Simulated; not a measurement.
# A barrier at the coupled-cluster level

Start structure (SiH5SO, doublet), relaxed at PBE0-D4/def2-TZVP:

```tsv
atom	x (Å)	y (Å)	z (Å)
H1	0.6764	0.2820	0.9732
Si2	0.6214	0.3810	-0.5460
O3	-0.8086	0.9989	-1.0524
S4	-1.0773	-0.7250	1.8252
H5	1.6747	1.3227	-0.9920
H6	0.8929	-0.9885	-1.0558
H7	-1.5817	0.5730	-0.6710
H8	-0.3980	-1.8439	1.5187
```

The step: SiH₄O ([OH][SiH3]) + HS → SiH₃O ([OH][SiH2]) + H₂S; bonds formed: H1–S4; bonds broken: H1–Si2. Computed with an electronic-structure code (basis: def2-TZVPP and def2-QZVPP); correlated methods freeze the cores; orbitals are unrestricted. Extrapolation: Hartree–Fock as exp(−7.88 √X), correlation as X^−2.97. Energies below are by CCSD(T) at an estimated basis limit (MP2 extrapolated from triple and quadruple zeta, plus CCSD(T) − MP2 in triple zeta).

Problem. What are the electronic barrier and the energy of the step, from the start structure to the end structure? (Judge from chemistry; the value comes from the calculation.)

Solution. By the calculation: Barrier 6.03 kcal/mol; step energy -0.79 kcal/mol (downhill); reverse barrier, their difference, 6.82 kcal/mol. Barrier and step energy count from the start structure, the reverse barrier from the end structure.

The saddle point: One imaginary mode of 486i cm⁻¹.
| pair | start (Å) | saddle (Å) | end (Å) |
| --- | --- | --- | --- |
| H1–S4 | 2.19 | 1.53 | 1.34 |
| H1–Si2 | 1.52 | 1.81 | 3.96 |

Zero-point energy (harmonic, PBE0-D4): ZPE is 29.10 kcal/mol at the start and 27.15 kcal/mol at the saddle, so the barrier goes from 6.03 to 4.08 kcal/mol.

No T1 diagnostic of these runs exceeds 0.016. ⟨S²⟩ of the unrestricted Hartree–Fock references: 0.75 to 0.79 (a pure state has 0.75).

Radical steps of this kind take place in plasma deposition and etching.

Labels in which every atom is bracketed show which atoms are joined, not bond orders.

For scale, one of the runs: CCSD(T)/def2-TZVPP, 185 basis functions (an equivalent command: `dft run in.yaml --threads 4`). Time: 37 s of wall clock on 4 CPU threads; the host was shared. Peak host memory: 4.7 GiB.
